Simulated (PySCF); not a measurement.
Bonds broken one at a time in the series Si NH2-H. Isolated molecules, 0 K electronic values unless said otherwise. Strings in code marks are SMILES.

Method: TPSSh-D3(BJ)/def2-TZVP // CAM-B3LYP-D3(BJ)/def2-TZVP in PySCF. 

```csv
species,dipole moment (D)
radical fragment (`N[Si](N)N`),0.13
radical fragment (`[NH2]`),1.92
whole molecule (`N[SiH](N)N`),1.10
whole molecule (`[SiH2](N)N`),2.09
radical fragment (`[SiH2]N`),1.67
radical fragment (`[SiH3]`),0.02
```
